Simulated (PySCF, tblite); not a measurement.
# C2H6OS: deprotonation, NMR shifts, part 2 of 2

tblite 0.8.0 and PySCF 2.14.0. Atoms count from 0.

## 11. Single point (C₂H₅OS−): wB97X-D3(BJ)/ma-def2-TZVP

Geometry: PBE0-D3(BJ)/ma-def2-SVP.

What the job is given:

```
{"job": {"kind": "sp", "xc": "wB97X", "basis": "ma-def2-TZVP", "d3": "d3bj", "grid": 2}, "charge": -1, "multiplicity": 1}
C     -1.159855     0.579867    -0.399389
S     -0.450423    -0.531918     0.680647
C      1.232161    -0.587939    -0.018899
O     -0.133749    -0.048951     2.127811
H     -0.728538     1.595044    -0.331649
H     -2.253429     0.566959    -0.279169
H      1.623056     0.442719    -0.021086
H      1.855887    -1.213728     0.636573
H      1.200281    -0.985958    -1.042070
```

The log of the run:

```text
coarse grid: 7984 points
cycle   1  E = -552.5508882634  dE =  5.182e-01  |g| = 9.245e-01  |ddm| = 2.210e+00
cycle   2  E = -552.3255511479  dE =  2.253e-01  |g| = 1.466e+00  |ddm| = 1.773e+00
cycle   3  E = -552.7373944669  dE = -4.118e-01  |g| = 1.232e-01  |ddm| = 1.119e+00
cycle   4  E = -552.7406773695  dE = -3.283e-03  |g| = 6.283e-02  |ddm| = 1.888e-01
cycle   5  E = -552.7417698659  dE = -1.092e-03  |g| = 9.911e-03  |ddm| = 8.688e-02
cycle   6  E = -552.7418335695  dE = -6.370e-05  |g| = 3.793e-03  |ddm| = 3.917e-02
cycle   7  E = -552.7418452044  dE = -1.163e-05  |g| = 1.423e-03  |ddm| = 1.684e-02
cycle   8  E = -552.7418477406  dE = -2.536e-06  |g| = 5.851e-04  |ddm| = 8.148e-03
final grid: 72232 points
cycle   9  E = -552.7428230464  dE = -2.496e-05  |g| = 4.873e-03  |ddm| = 2.534e-02
cycle  10  E = -552.7428204827  dE =  2.564e-06  |g| = 6.317e-03  |ddm| = 6.656e-03
cycle  11  E = -552.7428276208  dE = -7.138e-06  |g| = 6.199e-04  |ddm| = 4.081e-03
cycle  12  E = -552.7428277119  dE = -9.112e-08  |g| = 2.194e-04  |ddm| = 7.875e-04
cycle  13  E = -552.7428277377  dE = -2.578e-08  |g| = 6.574e-05  |ddm| = 5.762e-04
cycle  14  E = -552.7428277428  dE = -5.143e-09  |g| = 2.732e-05  |ddm| = 3.401e-04
converged SCF energy = -552.7428277428
```

Wall time 7 s (1 thread of Arm Neoverse V2, shared host); peak memory 0.63 GiB.

## 12. Single point (C₂H₆OS): wB97X-D3(BJ)/ma-def2-TZVP in benzonitrile

Geometry: PBE0-D3(BJ)/ma-def2-SVP.

What the job is given:

```
{"job": {"kind": "sp", "xc": "wB97X", "basis": "ma-def2-TZVP", "d3": "d3bj", "grid": 2, "solvent": "benzonitrile"}, "charge": 0, "multiplicity": 1}
C     -1.174581     0.577236    -0.422708
S     -0.422641    -0.630914     0.696910
C      1.236455    -0.602171    -0.028054
O     -0.314538     0.041042     2.045019
H     -1.140328     0.203962    -1.456672
H     -0.641735     1.534182    -0.324074
H     -2.218637     0.699693    -0.105459
H      1.626957     0.425523    -0.001419
H      1.861885    -1.252467     0.597773
H      1.203957    -0.991243    -1.056188
```

The log of the run:

```text
final grid: 77608 points
cycle   1  E = -553.3747781754  dE = -2.287e-03  |g| = 5.050e-02  |ddm| = 2.057e-01
cycle   2  E = -553.3747768877  dE =  1.288e-06  |g| = 6.141e-02  |ddm| = 6.713e-02
cycle   3  E = -553.3754229754  dE = -6.461e-04  |g| = 5.600e-03  |ddm| = 3.457e-02
cycle   4  E = -553.3754487585  dE = -2.578e-05  |g| = 1.613e-03  |ddm| = 1.990e-02
cycle   5  E = -553.3754502281  dE = -1.470e-06  |g| = 4.977e-04  |ddm| = 4.683e-03
cycle   6  E = -553.3754503533  dE = -1.252e-07  |g| = 1.505e-04  |ddm| = 1.266e-03
cycle   7  E = -553.3754503722  dE = -1.892e-08  |g| = 3.738e-05  |ddm| = 6.657e-04
cycle   8  E = -553.3754503737  dE = -1.461e-09  |g| = 1.140e-05  |ddm| = 1.540e-04
converged SCF energy = -553.3754503737
```

Run time: 8.2 s. Hardware: 1 thread of Arm Neoverse V2, shared host; peak memory 0.69 GiB.

## 13. Single point (C2H5OS−): wB97X-D3(BJ)/ma-def2-TZVP in benzonitrile

Geometry: PBE0-D3(BJ)/ma-def2-SVP.

What the job is given:

```
{"job": {"kind": "sp", "xc": "wB97X", "basis": "ma-def2-TZVP", "d3": "d3bj", "grid": 2, "solvent": "benzonitrile"}, "charge": -1, "multiplicity": 1}
C     -1.159855     0.579867    -0.399389
S     -0.450423    -0.531918     0.680647
C      1.232161    -0.587939    -0.018899
O     -0.133749    -0.048951     2.127811
H     -0.728538     1.595044    -0.331649
H     -2.253429     0.566959    -0.279169
H      1.623056     0.442719    -0.021086
H      1.855887    -1.213728     0.636573
H      1.200281    -0.985958    -1.042070
```

The log of the run:

```text
final grid: 72232 points
cycle   1  E = -552.8398334589  dE = -3.127e-03  |g| = 4.048e-02  |ddm| = 3.303e-01
cycle   2  E = -552.8400962094  dE = -2.628e-04  |g| = 4.170e-02  |ddm| = 9.836e-02
cycle   3  E = -552.8404038631  dE = -3.077e-04  |g| = 8.056e-03  |ddm| = 2.951e-02
cycle   4  E = -552.8404342230  dE = -3.036e-05  |g| = 3.977e-03  |ddm| = 2.285e-02
cycle   5  E = -552.8404415557  dE = -7.333e-06  |g| = 6.592e-04  |ddm| = 1.105e-02
cycle   6  E = -552.8404418731  dE = -3.174e-07  |g| = 3.446e-04  |ddm| = 2.404e-03
cycle   7  E = -552.8404419348  dE = -6.169e-08  |g| = 8.414e-05  |ddm| = 1.158e-03
cycle   8  E = -552.8404419435  dE = -8.733e-09  |g| = 2.033e-05  |ddm| = 6.520e-04
converged SCF energy = -552.8404419435
```

Wall time 6.5 s (1 thread of Arm Neoverse V2, shared host); peak memory 0.67 GiB.

## 14. Deprotonation: wB97X-D3(BJ)/ma-def2-TZVP

This step combines the energies above: geometries from PBE0-D3(BJ)/ma-def2-SVP, zero-point and thermal terms from PBE0-D3(BJ)/ma-def2-SVP.

What the job is given:

```
{"job": {"kind": "ac", "geom": {"xc": "PBE0", "basis": "ma-def2-SVP", "d3": "d3bj", "grid": 1}, "hess": 1, "level": {"xc": "wB97X", "basis": "ma-def2-TZVP", "d3": "d3bj", "solvents": ["benzonitrile"]}}, "charge": 0, "multiplicity": 1}
C     -1.174581     0.577236    -0.422708
S     -0.422641    -0.630914     0.696910
C      1.236455    -0.602171    -0.028054
O     -0.314538     0.041042     2.045019
H     -1.140328     0.203962    -1.456672
H     -0.641735     1.534182    -0.324074
H     -2.218637     0.699693    -0.105459
H      1.626957     0.425523    -0.001419
H      1.861885    -1.252467     0.597773
H      1.203957    -0.991243    -1.056188
```

Output (the driver's rows laid out field by field):

```text
deprotonation site by site, wB97X-D3(BJ)/ma-def2-TZVP // PBE0-D3(BJ)/ma-def2-SVP

row 1
  formula                 C2H5OS
  charge                  -1
  multiplicity            1
  smiles                  C=[S@@](C)[O-]
  kept                    yes
  pieces                  1
  point_group             C1
  atom                    0
  element                 C
  electronic              1620.0
  enthalpy                1588.68
  free_energy             1557.98
  solution                benzonitrile 1342.64
  share_gas               1.0
  share_solution          benzonitrile 1.0
```

Wall time 5.9 min (1 thread of Arm Neoverse V2, shared host); peak memory 0.67 GiB.

Energy needed to remove a proton (kJ/mol, gas phase, 298 K for the thermal columns):

| site | product | electronic | enthalpy | free energy |
| --- | --- | --- | --- | --- |
| C0 | C=[S@@](C)[O-] | 1620.0 | 1588.7 | 1558.0 |

Free energies in a continuum (kJ/mol, same sign; the bare proton is left unsolvated, so these are no solution acidities or basicities): benzonitrile: C0 1342.6.

## 15. NMR shifts: GIAO PBE0/pcSseg-1

The job, as its differences from that of step 14:

```diff
@@ -1,2 +1,2 @@
-{"job": {"kind": "ac", "geom": {"xc": "PBE0", "basis": "ma-def2-SVP", "d3": "d3bj", "grid": 1}, "hess": 1, "level": {"xc": "wB97X", "basis": "ma-def2-TZVP", "d3": "d3bj", "solvents": ["benzonitrile"]}}, "charge": 0, "multiplicity": 1}
+{"job": {"kind": "nmr", "xc": "PBE0", "basis": "pcSseg-1", "pop": false}, "charge": 0, "multiplicity": 1}
 C     -1.174581     0.577236    -0.422708
```

Level: GIAO PBE0/pcSseg-1 NMR shielding, non-relativistic, gas phase.

The log of the run:

```text
coarse grid: 8608 points
cycle   1  E = -552.6426183990  dE =  5.113e-01  |g| = 8.780e-01  |ddm| = 2.816e+00
cycle   2  E = -551.7683972148  dE =  8.742e-01  |g| = 2.187e+00  |ddm| = 4.495e+00
cycle   3  E = -552.7867510789  dE = -1.018e+00  |g| = 2.018e-01  |ddm| = 3.928e+00
cycle   4  E = -552.7942695615  dE = -7.518e-03  |g| = 1.115e-01  |ddm| = 2.790e-01
cycle   5  E = -552.7972668645  dE = -2.997e-03  |g| = 1.266e-02  |ddm| = 1.021e-01
cycle   6  E = -552.7973061374  dE = -3.927e-05  |g| = 3.167e-03  |ddm| = 1.691e-02
cycle   7  E = -552.7973085627  dE = -2.425e-06  |g| = 6.724e-04  |ddm| = 5.938e-03
final grid: 77608 points
cycle   8  E = -552.8340800555  dE = -7.081e-06  |g| = 9.941e-03  |ddm| = 1.958e-02
cycle   9  E = -552.8340381786  dE =  4.188e-05  |g| = 1.725e-02  |ddm| = 2.498e-02
cycle  10  E = -552.8341003995  dE = -6.222e-05  |g| = 2.573e-03  |ddm| = 1.839e-02
cycle  11  E = -552.8341016805  dE = -1.281e-06  |g| = 1.877e-04  |ddm| = 2.099e-03
cycle  12  E = -552.8341016905  dE = -9.957e-09  |g| = 3.972e-05  |ddm| = 3.083e-04
cycle  13  E = -552.8341016909  dE = -3.990e-10  |g| = 8.719e-06  |ddm| = 5.840e-05
converged SCF energy = -552.8341016909

GIAO shielding tensors (ppm)
atom      isotropic    diamagn.    paramagn.     s11        s22        s33       span
  0 C      141.048     254.790    -113.742    114.049    126.702    182.393     68.344
  1 S      214.932    1052.186    -837.254     36.871    121.691    486.234    449.362
  2 C      141.055     254.765    -113.710    113.906    126.916    182.343     68.437
  3 O      261.843     396.578    -134.735     80.172    271.428    433.929    353.757
  4 H       29.518      30.610      -1.092     25.997     27.181     35.376      9.379
  5 H       28.991      30.796      -1.806     26.531     27.726     32.715      6.184
  6 H       28.736      29.289      -0.553     25.664     26.510     34.035      8.371
  7 H       28.958      30.847      -1.889     26.469     27.739     32.664      6.195
  8 H       28.779      29.300      -0.521     25.764     26.521     34.053      8.289
  9 H       29.530      30.538      -1.009     26.064     27.106     35.419      9.355
```

Run time: 6.2 s. Hardware: 1 thread of Arm Neoverse V2, shared host; peak memory 0.51 GiB.

No reference compound was run at this level, so shieldings alone are listed. Atoms listed in one row are averaged.

| atoms | environment | σ (ppm) |
| --- | --- | --- |
| C0, C2 | methyl carbon bonded to S | 141.1 |
| H4, H5, H6, H7, H8, H9 | hydrogen on a methyl carbon bonded to S | 29.09 |
| S1 | sulfoxide sulfur | 215 |
| O3 | S=O oxygen | 261.8 |

## 16. NMR shifts (C₂H₅OS−): GIAO PBE0/pcSseg-1

What the job is given:

```
{"job": {"kind": "nmr", "xc": "PBE0", "basis": "pcSseg-1", "pop": false}, "charge": -1, "multiplicity": 1}
C     -1.159855     0.579867    -0.399389
S     -0.450423    -0.531918     0.680647
C      1.232161    -0.587939    -0.018899
O     -0.133749    -0.048951     2.127811
H     -0.728538     1.595044    -0.331649
H     -2.253429     0.566959    -0.279169
H      1.623056     0.442719    -0.021086
H      1.855887    -1.213728     0.636573
H      1.200281    -0.985958    -1.042070
```

Method: GIAO PBE0/pcSseg-1 NMR shielding, non-relativistic, gas phase.

The log of the run:

```text
coarse grid: 7984 points
cycle   1  E = -551.9824535862  dE =  5.133e-01  |g| = 9.515e-01  |ddm| = 2.782e+00
cycle   2  E = -551.1508516993  dE =  8.316e-01  |g| = 2.131e+00  |ddm| = 6.422e+00
cycle   3  E = -552.1387918701  dE = -9.879e-01  |g| = 3.701e-01  |ddm| = 5.840e+00
cycle   4  E = -552.1702681252  dE = -3.148e-02  |g| = 1.456e-01  |ddm| = 5.780e-01
cycle   5  E = -552.1752870014  dE = -5.019e-03  |g| = 3.225e-02  |ddm| = 1.600e-01
cycle   6  E = -552.1755298012  dE = -2.428e-04  |g| = 1.102e-02  |ddm| = 4.085e-02
cycle   7  E = -552.1755616198  dE = -3.182e-05  |g| = 2.132e-03  |ddm| = 1.674e-02
cycle   8  E = -552.1755627801  dE = -1.160e-06  |g| = 5.960e-04  |ddm| = 4.209e-03
final grid: 72232 points
cycle   9  E = -552.2130340297  dE = -4.912e-06  |g| = 1.002e-02  |ddm| = 1.971e-02
cycle  10  E = -552.2129774542  dE =  5.658e-05  |g| = 1.903e-02  |ddm| = 3.076e-02
cycle  11  E = -552.2130548632  dE = -7.741e-05  |g| = 2.106e-03  |ddm| = 2.304e-02
cycle  12  E = -552.2130557266  dE = -8.634e-07  |g| = 2.324e-04  |ddm| = 1.995e-03
cycle  13  E = -552.2130557428  dE = -1.615e-08  |g| = 6.086e-05  |ddm| = 4.352e-04
cycle  14  E = -552.2130557436  dE = -8.065e-10  |g| = 2.766e-05  |ddm| = 9.709e-05
converged SCF energy = -552.2130557436

GIAO shielding tensors (ppm)
atom      isotropic    diamagn.    paramagn.     s11        s22        s33       span
  0 C      151.464     255.787    -104.323    112.879    136.952    204.562     91.683
  1 S      210.742    1050.865    -840.123     18.666    158.355    455.204    436.539
  2 C      132.224     252.793    -120.569     86.279    128.744    181.649     95.370
  3 O      153.306     402.784    -249.478     85.418     90.086    284.414    198.996
  4 H       30.546      32.599      -2.053     27.604     28.722     35.311      7.707
  5 H       30.571      31.954      -1.383     26.657     28.015     37.041     10.384
  6 H       29.423      31.566      -2.143     27.442     29.327     31.501      4.059
  7 H       29.888      30.947      -1.060     26.597     28.021     35.044      8.447
  8 H       29.746      31.013      -1.267     26.280     27.748     35.211      8.931
```

It took 4.6 s on 1 thread of Arm Neoverse V2, shared host.

No reference compound was run at this level, so shieldings alone are listed. Atoms listed in one row are averaged.

| atoms | environment | σ (ppm) |
| --- | --- | --- |
| C2 | methyl carbon bonded to S | 132.2 |
| C0 | carbon double-bonded to a heavier main-group atom | 151.5 |
| H6, H7, H8 | hydrogen on a methyl carbon bonded to S | 29.69 |
| H4 | hydrogen on a carbon double-bonded to a heavier main-group atom | 30.55 |
| H5 | hydrogen on a carbon double-bonded to a heavier main-group atom | 30.57 |
| S1 | sulfur bonded to 2 C, O | 211 |
| O3 | oxygen bonded to S | 153.3 |

## 17. Spectra of the species

What the job is given:

```
{"job": {"kind": "ac", "geom": {"xc": "PBE0", "basis": "ma-def2-SVP", "d3": "d3bj", "grid": 1}, "hess": 1, "level": {"xc": "wB97X", "basis": "ma-def2-TZVP", "d3": "d3bj", "solvents": ["benzonitrile"]}, "spectra": true}, "charge": 0, "multiplicity": 1}
C     -1.174581     0.577236    -0.422708
S     -0.422641    -0.630914     0.696910
C      1.236455    -0.602171    -0.028054
O     -0.314538     0.041042     2.045019
H     -1.140328     0.203962    -1.456672
H     -0.641735     1.534182    -0.324074
H     -2.218637     0.699693    -0.105459
H      1.626957     0.425523    -0.001419
H      1.861885    -1.252467     0.597773
H      1.203957    -0.991243    -1.056188
```

The log of the run:

```text
nmr CS(C)=O +0: GIAO PBE0/pcSseg-1 NMR shielding, non-relativistic, gas phase
nmr C=[S@@](C)[O-] -1: GIAO PBE0/pcSseg-1 NMR shielding, non-relativistic, gas phase
```

This step only lists the spectra that were run on the species above.

## 18. Summary of results

This closing draws on all 2 parts.

| quantity | value |
| --- | --- |
| strongest single infrared mode (GFN2-xTB) | 1145 cm⁻¹, 324 km/mol |
| zero-point energy (GFN2-xTB) | 48.6 kcal/mol |
| rotational constants (main isotopes) | 6.92, 6.80, 4.15 GHz |
| ΔH of deprotonation, C0 (wB97X-D3(BJ)/ma-def2-TZVP) | 1588.7 kJ/mol |
| shieldings of C, H, S, O (PBE0/pcSseg-1, a mean where the table joins atoms) | C0 141.1, H4 29.1, S1 214.9, O3 261.8 ppm |

**Reading.** No mode is imaginary among the 24: a minimum at this level. The strongest single mode, at 1145 cm⁻¹, moves mainly O3 and S1. GFN2-xTB is a fitted tight-binding method: band positions and strengths are rough. Its intensities can rank the bands wrongly. Relaxing lowered the energy by 0.118 eV in 4 steps; the close pair that moved most is S1–O3, from 1.461 to 1.510 Å (PBE0/ma-def2-SVP). The ΔH of deprotonation at C0 is 1588.7 kJ/mol at wB97X-D3(BJ)/ma-def2-TZVP; zero-point and thermal terms move it by -31.3 kJ/mol from the electronic value. At PBE0/pcSseg-1: The largest span, 449 ppm, is at S1, where the paramagnetic term is -837 ppm.

The anion's highest level is positive in at least one run, so there the basis alone may hold the extra electron.
